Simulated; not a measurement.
Job for the program: R-CCSD(T)/aug-cc-pVDZ on CH2O (SMILES C=O) with ghost functions, monomers drawn apart or pushed together.

Input:
```yaml
crystal:
  periodic: [false, false, false]
  atoms:
    - {symbol: C, position_ang: [0.08629184, 0.29096822, 0.74281492]}
    - {symbol: O, position_ang: [-0.32809843, -0.83120190, 0.60768730]}
    - {symbol: H, position_ang: [1.14558014, 0.50676769, 0.96734744]}
    - {symbol: H, position_ang: [-0.55627815, 1.17827513, 0.60106447]}
basis:
  gaussian:
    orbitals: aug-cc-pVDZ
    ghost_atoms:
      - {symbol: C, position_ang: [0.26246317, -0.46366852, 4.27774911]}
      - {symbol: N, position_ang: [-0.23025465, 0.81405636, 3.75928728]}
      - {symbol: H, position_ang: [1.35237698, -0.43732051, 4.31309958]}
      - {symbol: H, position_ang: [-0.02400533, -1.25955148, 3.58976924]}
      - {symbol: H, position_ang: [-0.10588527, -0.71867994, 5.27833097]}
      - {symbol: H, position_ang: [0.08724530, 1.58854266, 4.32960590]}
      - {symbol: H, position_ang: [-1.24318040, 0.83475125, 3.76045791]}
magnetization: {spin_polarized: false}
correlation: {method: ccsd_t, electrons: outside_noble_gas}
scf: {lower_state_search: off}
```

Q: What total energy does the run end on?

A: -114.2452 hartree (reference determinant -113.8853, T1 diagnostic 0.017).

Q: How many basis functions does it have, and what does it roughly cost on one machine?

A: 155 functions; roughly 24 core-seconds.
